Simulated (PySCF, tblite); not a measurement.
# C3H5NO: protonation, NMR shifts, electronic excitations

Wanted: protonation, NMR shifts, electronic excitations for C3H5NO (`COCC#N`).

Computed with tblite 0.8.0 and PySCF 2.14.0 and routines of our own; the level stands in each step. Atoms count from 0.

### 1 The starting structure

10 atoms, charge 0, multiplicity 1; geometry from: start built from the parent or by distance geometry.

### 2 Optimising the geometry with GFN2-xTB

Job settings and geometry (Å):

```
{"job": {"kind": "relax", "xc": "GFN2-xTB", "basis": "xTB"}, "charge": 0, "multiplicity": 1}
C     -1.366200     0.172900     0.146400
O     -0.474500    -0.216500    -0.880000
C      0.841400    -0.578400    -0.323700
C      1.618700     0.623400     0.029600
N      2.249900     1.525300     0.382800
H     -2.353200     0.391000    -0.335600
H     -1.037400     1.093200     0.643200
H     -1.518000    -0.614800     0.885600
H      1.359600    -1.125300    -1.116800
H      0.697500    -1.261400     0.523300
```

Launch:

```
$ OMP_NUM_THREADS=1 python redox_run.py task.json out
```

One launch serves the whole session: the jobs run in the order shown.

What it wrote:

```text
step      E/eV     max force
  0    -432.50900    1.794
  1    -432.54594    4.293
  2    -432.58334    1.442
  3    -432.61672    0.598
  4    -432.62392    0.290
  5    -432.63239    0.303
  6    -432.63454    0.160
  7    -432.63609    0.105
  8    -432.63690    0.108
  9    -432.63742    0.070
 10    -432.63779    0.069
 11    -432.63809    0.062
 12    -432.63837    0.057
 13    -432.63872    0.053
 14    -432.63915    0.070
 15    -432.63960    0.083
 16    -432.64001    0.073
 17    -432.64040    0.060
 18    -432.64079    0.057
 19    -432.64111    0.049
 20    -432.64134    0.046
 21    -432.64152    0.054
 22    -432.64173    0.056
 23    -432.64198    0.050
 24    -432.64226    0.058
 25    -432.64256    0.060
 26    -432.64289    0.057
 27    -432.64324    0.059
 28    -432.64351    0.041
 29    -432.64367    0.031
 30    -432.64375    0.028
 31    -432.64383    0.027
 32    -432.64393    0.025
 33    -432.64403    0.029
 34    -432.64411    0.030
 35    -432.64418    0.028
 36    -432.64425    0.022
 37    -432.64431    0.020
 38    -432.64437    0.016
 39    -432.64440    0.014
 40    -432.64442    0.013
 41    -432.64443    0.011
 42    -432.64445    0.012
 43    -432.64446    0.014
 44    -432.64448    0.014
 45    -432.64451    0.018
 46    -432.64456    0.018
 47    -432.64460    0.017
 48    -432.64463    0.014
 49    -432.64464    0.012
 50    -432.64466    0.017
 51    -432.64469    0.022
 52    -432.64472    0.022
 53    -432.64475    0.017
 54    -432.64478    0.017
 55    -432.64483    0.019
 56    -432.64489    0.029
 57    -432.64496    0.027
 58    -432.64499    0.011
 59    -432.64499    0.004
```

Along the way: (not every step is listed)

| step | energy from step 0 (eV) | largest force (eV/Å) |
| --- | --- | --- |
| 0 | 0.0000 | 1.7940 |
| 1 | -0.0369 | 4.2933 |
| 2 | -0.0743 | 1.4419 |
| 3 | -0.1077 | 0.5978 |
| 4 | -0.1149 | 0.2902 |
| 5 | -0.1234 | 0.3034 |
| 6 | -0.1255 | 0.1603 |
| 7 | -0.1271 | 0.1046 |
| 8 | -0.1279 | 0.1084 |
| 12 | -0.1294 | 0.0575 |
| 16 | -0.1310 | 0.0730 |
| 20 | -0.1323 | 0.0457 |
| 24 | -0.1333 | 0.0576 |
| 28 | -0.1345 | 0.0410 |
| 32 | -0.1349 | 0.0255 |
| 36 | -0.1352 | 0.0219 |
| 40 | -0.1354 | 0.0135 |
| 44 | -0.1355 | 0.0136 |
| 48 | -0.1356 | 0.0142 |
| 52 | -0.1357 | 0.0222 |
| 54 | -0.1358 | 0.0168 |
| 55 | -0.1358 | 0.0193 |
| 56 | -0.1359 | 0.0289 |
| 57 | -0.1360 | 0.0270 |
| 58 | -0.1360 | 0.0112 |
| 59 | -0.1360 | 0.0044 |

Distances of close pairs at the start and the end, largest changes first:

| bond | before (Å) | after (Å) | change (Å) |
| --- | --- | --- | --- |
| O1–C2 | 1.474 | 1.407 | -0.067 |
| C0–H5 | 1.120 | 1.088 | -0.032 |
| C2–C3 | 1.474 | 1.454 | -0.020 |
| C3–N4 | 1.156 | 1.143 | -0.014 |
| C2–H9 | 1.098 | 1.104 | +0.007 |
| C0–H7 | 1.091 | 1.097 | +0.006 |
| C0–O1 | 1.414 | 1.409 | -0.005 |
| C2–H8 | 1.094 | 1.095 | +0.001 |

The final coordinates are the input of the step that follows.

### 3 Infrared spectrum with GFN2-xTB

Job settings and geometry (Å):

```
{"job": {"kind": "ir", "xc": "GFN2-xTB", "basis": "xTB"}, "charge": 0, "multiplicity": 1}
C     -1.345107     0.204615     0.146395
O     -0.472032    -0.299590    -0.837612
C      0.814630    -0.600861    -0.354724
C      1.552176     0.571979     0.085848
N      2.104533     1.507076     0.440766
H     -2.297727     0.368124    -0.352348
H     -0.982312     1.151209     0.561909
H     -1.478566    -0.515766     0.963261
H      1.354336    -1.065039    -1.187224
H      0.767835    -1.312439     0.488673
```

What it wrote:

```text
mode    cm-1     km/mol
  1     106.8     10.18
  2     164.8      5.42
  3     240.7     13.29
  4     362.9      6.84
  5     383.3      1.13
  6     597.9      9.00
  7     910.3     19.17
  8     943.1      5.98
  9     986.7     14.72
 10    1106.1     59.80
 11    1129.7     15.78
 12    1138.8      5.14
 13    1232.4     11.73
 14    1291.5      3.28
 15    1400.7      6.90
 16    1407.7      0.18
 17    1467.8      7.93
 18    1485.2      4.53
 19    2409.0    120.43
 20    2824.3     33.66
 21    2909.7     51.84
 22    2938.3     28.74
 23    2947.9     12.19
 24    3041.1     12.26
ZPE 199.936  H(298)-E 217.545  G(298)-E 124.324 kJ/mol  S 312.66 J/(mol K)
```

Which atoms move in the most intense modes:

| cm⁻¹ | km/mol | atoms |
| --- | --- | --- |
| 910 | 19.2 | C2 46 %, C0 13 %, H8 10 % |
| 987 | 14.7 | C2 28 %, H8 18 %, C0 14 %, O1 12 % |
| 1106 | 59.8 | O1 38 %, C0 22 %, C2 20 % |
| 1130 | 15.8 | H7 20 %, H5 17 %, H8 17 %, O1 16 % |
| 2409 | 120.4 | C3 59 %, N4 40 % |
| 2824 | 33.7 | H9 93 % |
| 2910 | 51.8 | H7 82 % |
| 2938 | 28.7 | H6 80 %, H7 10 % |

### 4 Relaxing the molecule at PBE0-D3(BJ)/def2-SVP

The job, as its differences from that of step 3:

```diff
@@ -1,2 +1,2 @@
-{"job": {"kind": "ir", "xc": "GFN2-xTB", "basis": "xTB"}, "charge": 0, "multiplicity": 1}
+{"job": {"xc": "PBE0", "basis": "def2-SVP", "d3": "d3bj", "grid": 1, "kind": "geom"}, "charge": 0, "multiplicity": 1}
 C     -1.345107     0.204615     0.146395
```

What it wrote:

```text
step   0  E = -246.79173917  max force = 0.030253
step   1  E = -246.79305048  max force = 0.002806
step   2  E = -246.79306098  max force = 0.000788
step   3  E = -246.79306536  max force = 0.000387
optimisation converged
```

It took 9.4 s on 1 thread of Intel Xeon Platinum 8488C, shared host.

Step by step:

| step | energy from step 0 (eV) | largest force component (eV/Å) |
| --- | --- | --- |
| 0 | 0.0000 | 1.5557 |
| 1 | -0.0357 | 0.1443 |
| 2 | -0.0360 | 0.0405 |
| 3 | -0.0361 | 0.0199 |

Distances of close pairs at the start and the end, largest changes first:

| bond | before (Å) | after (Å) | change (Å) |
| --- | --- | --- | --- |
| C2–C3 | 1.454 | 1.476 | +0.022 |
| O1–C2 | 1.407 | 1.386 | -0.021 |
| C3–N4 | 1.143 | 1.157 | +0.014 |
| C0–H6 | 1.096 | 1.105 | +0.010 |
| C0–H5 | 1.088 | 1.097 | +0.010 |
| C0–H7 | 1.097 | 1.107 | +0.010 |
| C0–O1 | 1.409 | 1.402 | -0.007 |
| C2–H8 | 1.095 | 1.101 | +0.005 |

The end geometry stands in the next job.

| at the end point | value |
| --- | --- |
| point group (found at 0.08 Å tolerance) | C1 |
| rotational constants (GHz, main isotopes) | 12.166, 3.396, 2.869 |
| dipole moment (D) | 3.09 |

### 5 Harmonic vibrations (C3H5NO): PBE0-D3(BJ)/def2-SVP

Job settings and geometry (Å):

```
{"job": {"xc": "PBE0", "basis": "def2-SVP", "d3": "d3bj", "grid": 2, "kind": "hessian"}, "charge": 0, "multiplicity": 1}
C     -1.340819     0.187785     0.181241
O     -0.485842    -0.274903    -0.829386
C      0.791951    -0.588757    -0.394352
C      1.561548     0.589066     0.051081
N      2.131855     1.529587     0.409566
H     -2.319782     0.370145    -0.280007
H     -0.977398     1.130999     0.628763
H     -1.459613    -0.561029     0.987563
H      1.328073    -1.052021    -1.236528
H      0.785384    -1.320007     0.439692
```

What it wrote:

```text
coarse grid: 8512 points
cycle   1  E = -246.6758274553  dE =  5.533e-01  |g| = 6.081e-01  |ddm| = 3.338e+00
cycle   2  E = -246.4699045859  dE =  2.059e-01  |g| = 1.159e+00  |ddm| = 1.573e+00
cycle   3  E = -246.7477464400  dE = -2.778e-01  |g| = 1.738e-01  |ddm| = 1.020e+00
cycle   4  E = -246.7532522512  dE = -5.506e-03  |g| = 7.002e-02  |ddm| = 1.871e-01
cycle   5  E = -246.7542428406  dE = -9.906e-04  |g| = 8.315e-03  |ddm| = 6.350e-02
cycle   6  E = -246.7542589373  dE = -1.610e-05  |g| = 2.292e-03  |ddm| = 1.074e-02
cycle   7  E = -246.7542601113  dE = -1.174e-06  |g| = 5.065e-04  |ddm| = 2.837e-03
final grid: 82688 points
cycle   8  E = -246.7930654402  dE = -1.506e-05  |g| = 8.929e-03  |ddm| = 2.629e-02
cycle   9  E = -246.7930530597  dE =  1.238e-05  |g| = 1.226e-02  |ddm| = 1.632e-02
cycle  10  E = -246.7930813952  dE = -2.834e-05  |g| = 1.114e-03  |ddm| = 1.011e-02
cycle  11  E = -246.7930816729  dE = -2.778e-07  |g| = 3.030e-04  |ddm| = 1.347e-03
cycle  12  E = -246.7930816888  dE = -1.589e-08  |g| = 1.464e-04  |ddm| = 2.967e-04
cycle  13  E = -246.7930816933  dE = -4.493e-09  |g| = 2.247e-05  |ddm| = 1.177e-04
cycle  14  E = -246.7930816934  dE = -1.272e-10  |g| = 3.870e-06  |ddm| = 2.963e-05
cycle  15  E = -246.7930816934  dE = -1.023e-12  |g| = 9.079e-07  |ddm| = 4.869e-06
converged SCF energy = -246.7930816934

mode    cm-1
  1     118.2
  2     175.9
  3     255.4
  4     367.5
  5     390.6
  6     617.4
  7     921.8
  8     988.6
  9    1029.0
 10    1179.5
 11    1192.2
 12    1252.3
 13    1308.5
 14    1381.0
 15    1441.9
 16    1461.6
 17    1468.2
 18    1487.1
 19    2407.1
 20    3008.1
 21    3012.4
 22    3089.5
 23    3134.6
 24    3181.0
ZPE 208.566  H(298)-E 225.839  G(298)-E 133.251 kJ/mol  S 310.54 J/(mol K)
```

It took 96 s on 1 thread of Intel Xeon Platinum 8488C, shared host; peak memory 1.4 GiB.

Zero-point energy 208.57 kJ/mol (xTB gave 199.94).

### 6 Single point (C₃H₅NO): wB97X-D3(BJ)/def2-TZVP

Geometry: PBE0-D3(BJ)/def2-SVP.

The job, as its differences from that of step 5:

```diff
@@ -1,2 +1,2 @@
-{"job": {"xc": "PBE0", "basis": "def2-SVP", "d3": "d3bj", "grid": 2, "kind": "hessian"}, "charge": 0, "multiplicity": 1}
+{"job": {"kind": "sp", "xc": "wB97X", "basis": "def2-TZVP", "d3": "d3bj", "grid": 2}, "charge": 0, "multiplicity": 1}
 C     -1.340819     0.187785     0.181241
```

What it wrote:

```text
coarse grid: 8512 points
cycle   1  E = -247.3371119958  dE =  6.977e-01  |g| = 7.271e-01  |ddm| = 2.336e+00
cycle   2  E = -247.2689041636  dE =  6.821e-02  |g| = 9.882e-01  |ddm| = 1.033e+00
cycle   3  E = -247.4503065445  dE = -1.814e-01  |g| = 9.013e-02  |ddm| = 5.922e-01
cycle   4  E = -247.4513399983  dE = -1.033e-03  |g| = 5.971e-02  |ddm| = 8.449e-02
cycle   5  E = -247.4519942526  dE = -6.543e-04  |g| = 8.944e-03  |ddm| = 4.199e-02
cycle   6  E = -247.4520133021  dE = -1.905e-05  |g| = 2.700e-03  |ddm| = 1.015e-02
cycle   7  E = -247.4520153812  dE = -2.079e-06  |g| = 5.491e-04  |ddm| = 4.067e-03
final grid: 82688 points
cycle   8  E = -247.4427490269  dE = -3.936e-05  |g| = 5.391e-03  |ddm| = 5.038e-02
cycle   9  E = -247.4427487064  dE =  3.205e-07  |g| = 5.671e-03  |ddm| = 6.540e-03
cycle  10  E = -247.4427536710  dE = -4.965e-06  |g| = 3.813e-04  |ddm| = 2.671e-03
cycle  11  E = -247.4427536948  dE = -2.383e-08  |g| = 2.628e-04  |ddm| = 5.144e-04
cycle  12  E = -247.4427537078  dE = -1.304e-08  |g| = 8.429e-05  |ddm| = 2.169e-04
cycle  13  E = -247.4427537095  dE = -1.621e-09  |g| = 2.127e-05  |ddm| = 7.173e-05
converged SCF energy = -247.4427537095
```

Wall time 9.6 s (1 thread of Intel Xeon Platinum 8488C, shared host); peak memory 0.65 GiB.

Orbitals, density, ELF and potential are computed afterwards from the orbital file.

Frontier orbitals at wB97X/def2-TZVP, with the share of their density that lies nearest to each atom:

| orbital | energy (eV) | lies on |
| --- | --- | --- |
| HOMO | -11.05 | O1 63 %; H6, H7 about 9 % each |
| LUMO | 2.27 | N4 25 %; C3 22 %; H8, H9 about 11 % each |

ELF in a plane through or near 5 of the atoms.

Ten even steps from ' ' (0.00) to '@' (1.00):
```
                                                        
                                                        
            --====--..                                  
        ::++%%%%%%##==::                                
        ++%%@@@@@@%%**--        ==++::                  
      ..**%%@@%%==****++..  ..##@@@@@@++                
      ..==**##++==++####--  ::@@@@@@@@++                
        ::==**##%%****##--  --@@@@@@%%==....            
        ..--**##==##  ++--  ..++%%##++++****++::        
        ..::++**++==##@@==..::==::++::##%%%%##==        
            ..::++####++==++++****::++##%%%%**--        
                ::==::%%..******++--==++++==--..        
              ::**%%%%==--==****==..  ....              
            ::**@@@@%%##--..--==--..                    
            ..++%%%%##==..    ....                      
                ::--..                                  
                                                        
                                                        
                                                        
                                                        
```
The map spans 9.8 Å across and 8.6 Å up, centred on the molecule. Atoms in the plane (x, y in Å): C0 (1.4, 0.2), C2 (-0.8, -0.6), C3 (-1.5, 0.7), N4 (-2.0, 1.7), H6 (1.1, 1.2).

On the surface of density 0.002 e/bohr³ the electrostatic potential runs from -1.68 V near N4 to 1.46 V near H8.

### 7 Optimising the geometry with GFN2-xTB

This step treats C3H6NO+, `COCC#[NH+]`.

Job settings and geometry (Å):

```
{"job": {"kind": "relax", "xc": "GFN2-xTB", "basis": "xTB"}, "charge": 1, "multiplicity": 1}
C     -1.324600     0.181700     0.176000
O     -0.496600    -0.266200    -0.852400
C      0.809400    -0.596400    -0.391200
C      1.559100     0.603700     0.030500
N      2.128600     1.525700     0.420900
H     -2.330800     0.368400    -0.288800
H     -0.977000     1.136800     0.617800
H     -1.448200    -0.552000     0.992600
H      1.337100    -1.058900    -1.237800
H      0.776000    -1.322700     0.445000
H      1.644600     2.186500     1.046200
```

What it wrote:

```text
step      E/eV     max force
  0    -433.02100    3.717
  1    -433.08357    5.858
  2    -433.30128    1.564
  3    -433.40986    1.582
  4    -433.58305    2.441
  5    -433.69002    1.119
  6    -433.74614    0.959
  7    -433.78062    0.446
  8    -433.79413    0.333
  9    -433.80403    0.428
 10    -433.81244    0.438
 11    -433.81705    0.223
 12    -433.82170    0.158
 13    -433.82523    0.209
 14    -433.83251    0.246
 15    -433.83772    0.228
 16    -433.84304    0.206
 17    -433.84827    0.222
 18    -433.85337    0.193
 19    -433.85674    0.150
 20    -433.85861    0.128
 21    -433.86000    0.151
 22    -433.86166    0.159
 23    -433.86329    0.116
 24    -433.86455    0.098
 25    -433.86561    0.086
 26    -433.86684    0.143
 27    -433.86830    0.159
 28    -433.86990    0.166
 29    -433.87166    0.117
 30    -433.87393    0.187
 31    -433.87724    0.264
 32    -433.88052    0.250
 33    -433.88244    0.114
 34    -433.88395    0.116
 35    -433.88570    0.299
 36    -433.88798    0.225
 37    -433.89082    0.165
 38    -433.89206    0.083
 39    -433.89291    0.096
 40    -433.89412    0.113
 41    -433.89555    0.125
 42    -433.89669    0.096
 43    -433.89739    0.077
 44    -433.89794    0.087
 45    -433.89855    0.075
 46    -433.89942    0.074
 47    -433.90024    0.078
 48    -433.90112    0.077
 49    -433.90185    0.092
 50    -433.90262    0.133
 51    -433.90340    0.079
 52    -433.90401    0.169
 53    -433.90432    0.047
 54    -433.90443    0.050
 55    -433.90450    0.031
 56    -433.90460    0.023
 57    -433.90470    0.037
 58    -433.90483    0.072
 59    -433.90500    0.101
 60    -433.90527    0.113
 61    -433.90563    0.104
 62    -433.90604    0.061
 63    -433.90639    0.061
 64    -433.90664    0.049
 65    -433.90685    0.050
 66    -433.90701    0.038
 67    -433.90716    0.036
 68    -433.90732    0.042
 69    -433.90759    0.048
 70    -433.90801    0.062
 71    -433.90858    0.063
 72    -433.90905    0.040
 73    -433.90927    0.026
 74    -433.90934    0.036
 75    -433.90940    0.038
 76    -433.90947    0.034
 77    -433.90954    0.021
 78    -433.90958    0.014
 79    -433.90961    0.012
 80    -433.90964    0.008
```

Step by step: (not every step is listed)

| step | energy from step 0 (eV) | largest force (eV/Å) |
| --- | --- | --- |
| 0 | 0.0000 | 3.7169 |
| 1 | -0.0626 | 5.8577 |
| 2 | -0.2803 | 1.5640 |
| 3 | -0.3889 | 1.5818 |
| 4 | -0.5620 | 2.4411 |
| 5 | -0.6690 | 1.1188 |
| 6 | -0.7251 | 0.9593 |
| 7 | -0.7596 | 0.4463 |
| 8 | -0.7731 | 0.3330 |
| 14 | -0.8115 | 0.2460 |
| 20 | -0.8376 | 0.1281 |
| 26 | -0.8458 | 0.1425 |
| 32 | -0.8595 | 0.2496 |
| 38 | -0.8711 | 0.0835 |
| 44 | -0.8769 | 0.0870 |
| 50 | -0.8816 | 0.1327 |
| 56 | -0.8836 | 0.0228 |
| 62 | -0.8850 | 0.0608 |
| 68 | -0.8863 | 0.0417 |
| 74 | -0.8883 | 0.0358 |
| 75 | -0.8884 | 0.0381 |
| 76 | -0.8885 | 0.0335 |
| 77 | -0.8885 | 0.0205 |
| 78 | -0.8886 | 0.0136 |
| 79 | -0.8886 | 0.0121 |
| 80 | -0.8886 | 0.0079 |

Distances of close pairs at the start and the end, largest changes first:

| bond | before (Å) | after (Å) | change (Å) |
| --- | --- | --- | --- |
| C2–C3 | 1.477 | 1.426 | -0.050 |
| C0–H5 | 1.124 | 1.088 | -0.036 |
| O1–C2 | 1.424 | 1.397 | -0.027 |
| N4–H10 | 1.030 | 1.005 | -0.026 |
| C0–O1 | 1.394 | 1.419 | +0.025 |
| C0–H6 | 1.108 | 1.093 | -0.015 |
| C0–H7 | 1.105 | 1.093 | -0.012 |
| C2–H9 | 1.108 | 1.103 | -0.005 |

The final coordinates are the input of the step that follows.

### 8 Vibrational analysis with GFN2-xTB

Job settings and geometry (Å):

```
{"job": {"kind": "ir", "xc": "GFN2-xTB", "basis": "xTB"}, "charge": 1, "multiplicity": 1}
C     -1.471869     0.073068     0.164186
O     -0.387119     0.018674    -0.749068
C      0.801966    -0.534434    -0.267088
C      1.579511     0.571092     0.188852
N      2.026204     1.599027     0.443340
H     -2.319532     0.412185    -0.428130
H     -1.291828     0.785193     0.973861
H     -1.689501    -0.913796     0.580281
H      1.334265    -1.011743    -1.107450
H      0.658641    -1.288337     0.525473
H      2.436943     2.495731     0.634514
```

What it wrote:

```text
mode    cm-1     km/mol
  1      87.1      2.14
  2     132.3     20.24
  3     211.6     35.52
  4     311.2      0.80
  5     391.0      3.82
  6     470.1    171.36
  7     506.0    166.95
  8     587.5     82.64
  9     884.9     18.99
 10     933.8     29.83
 11     955.9      7.46
 12    1058.6     25.72
 13    1087.5      4.19
 14    1113.4      4.44
 15    1178.4      6.88
 16    1218.7     12.79
 17    1307.5     70.56
 18    1392.0      5.47
 19    1440.5     20.91
 20    1452.5     10.37
 21    2310.9    307.58
 22    2835.5     21.84
 23    2857.1     32.81
 24    2964.8     16.08
 25    2975.6     11.61
 26    3043.0      7.24
 27    3463.9    766.28
ZPE 222.336  H(298)-E 241.776  G(298)-E 145.330 kJ/mol  S 323.48 J/(mol K)
```

Which atoms move in the most intense modes:

| cm⁻¹ | km/mol | atoms |
| --- | --- | --- |
| 212 | 35.5 | O1 32 %, H5 21 %, H6 16 %, H7 11 % |
| 470 | 171.4 | H10 48 %, C3 24 %, N4 17 % |
| 506 | 166.9 | H10 72 %, N4 13 %, C3 11 % |
| 588 | 82.6 | H10 48 %, C3 31 % |
| 1308 | 70.6 | H9 48 %, H8 45 % |
| 2311 | 307.6 | C3 61 %, N4 32 % |
| 2857 | 32.8 | H8 75 %, H9 20 % |
| 3464 | 766.3 | H10 89 %, N4 10 % |

### 9 Relaxing the molecule at PBE0-D3(BJ)/def2-SVP

This step treats C₃H₆NO+, `COCC#[NH+]`.

The job, as its differences from that of step 8:

```diff
@@ -1,2 +1,2 @@
-{"job": {"kind": "ir", "xc": "GFN2-xTB", "basis": "xTB"}, "charge": 1, "multiplicity": 1}
+{"job": {"xc": "PBE0", "basis": "def2-SVP", "d3": "d3bj", "grid": 1, "kind": "geom"}, "charge": 1, "multiplicity": 1}
 C     -1.471869     0.073068     0.164186
```

What it wrote:

```text
step   0  E = -247.09992247  max force = 0.030308
step   1  E = -247.10340289  max force = 0.006392
step   2  E = -247.10359691  max force = 0.001542
step   3  E = -247.10362902  max force = 0.002639
step   4  E = -247.10364562  max force = 0.000346
step   5  E = -247.10364136  max force = 0.000503
step   6  E = -247.10364083  max force = 0.000287
optimisation converged
```

It took 18 s on 1 thread of Intel Xeon Platinum 8488C, shared host.

Step by step:

| step | energy from step 0 (eV) | largest force component (eV/Å) |
| --- | --- | --- |
| 0 | 0.0000 | 1.5585 |
| 1 | -0.0947 | 0.3287 |
| 2 | -0.1000 | 0.0793 |
| 3 | -0.1009 | 0.1357 |
| 4 | -0.1013 | 0.0178 |
| 5 | -0.1012 | 0.0259 |
| 6 | -0.1012 | 0.0148 |

Distances of close pairs at the start and the end, largest changes first:

| bond | before (Å) | after (Å) | change (Å) |
| --- | --- | --- | --- |
| C2–C3 | 1.426 | 1.487 | +0.061 |
| O1–C2 | 1.397 | 1.363 | -0.035 |
| N4–H10 | 1.005 | 1.018 | +0.013 |
| C0–H6 | 1.093 | 1.104 | +0.011 |
| C0–H7 | 1.093 | 1.102 | +0.010 |
| C0–H5 | 1.088 | 1.096 | +0.008 |
| C2–H9 | 1.103 | 1.110 | +0.007 |
| C3–N4 | 1.149 | 1.146 | -0.003 |

The final coordinates are the input of the step that follows.

| at the end point | value |
| --- | --- |
| point group (found at 0.08 Å tolerance) | C1 |
| rotational constants (GHz, main isotopes) | 12.700, 3.041, 2.676 |

[end of part 1 of 4]
